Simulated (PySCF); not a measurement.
## SMILES Clc1cccs1, C4H3ClS

Molfile (atoms numbered from 1):
```
C4H3ClS
     RDKit          3D

  9  9  0  0  0  0  0  0  0  0999 V2000
    3.2037    0.4576    0.2210 Cl  0  0  0  0  0  0  0  0  0  0  0  0
    1.5024    0.3348    0.0915 C   0  0  0  0  0  0  0  0  0  0  0  0
    0.7589   -0.8081   -0.0408 C   0  0  0  0  0  0  0  0  0  0  0  0
   -0.6341   -0.5254   -0.1209 C   0  0  0  0  0  0  0  0  0  0  0  0
   -0.9107    0.8134   -0.0488 C   0  0  0  0  0  0  0  0  0  0  0  0
    0.5185    1.7548    0.1199 S   0  0  0  0  0  0  0  0  0  0  0  0
    1.2017   -1.8030   -0.0775 H   0  0  0  0  0  0  0  0  0  0  0  0
   -1.4037   -1.2908   -0.2279 H   0  0  0  0  0  0  0  0  0  0  0  0
   -1.8822    1.3043   -0.0840 H   0  0  0  0  0  0  0  0  0  0  0  0
  1  2  1  0
  2  3  2  0
  3  4  1  0
  4  5  2  0
  5  6  1  0
  6  2  1  0
  3  7  1  0
  4  8  1  0
  5  9  1  0
M  END
```

Method: quadratic response wB97X-D/aug-cc-pVDZ first hyperpolarisability, Taylor convention, gas phase (PySCF 2.14.0). Geometry: PBE0-D3(BJ)/def2-SVP.

**Question.** What is the first hyperpolarisability, and how does it disperse?

**Answer.** In au, Taylor convention; the vector part is βᵢ = ⅓ Σⱼ (βᵢⱼⱼ + βⱼᵢⱼ + βⱼⱼᵢ); β∥ is 3/5 of the vector part along the dipole, the dipole points from − to +:
```tsv
process	λ (nm)	β vector norm	β∥	β HRS	depolarisation ratio
static β(0;0,0)	∞	190.2	-101.1	70.8	7.98
second harmonic β(−2ω;ω,ω)	1064	226.4	-120.6	84.7	7.62
Pockels β(−ω;ω,0)	1064	201.0	-106.9	–	–
```

**Question.** Which lowest excitations, dipole and polarisabilities go with it?

**Answer.** S1 5.39 eV (f = 0.141); S2 5.90 eV (f = 0.081); S3 5.96 eV (f = 0.001); dipole 1.68 D; isotropic α 77.4 au static, 78.3 au at 1064 nm, 81.2 au at 532 nm.

Run time: a run of the PySCF calculation behind this (9 atoms in its input) needed 38 s (wall time) on one thread of Arm Neoverse N1, with a peak memory of 0.66 GiB. The host was shared with other jobs, which can slow a run.
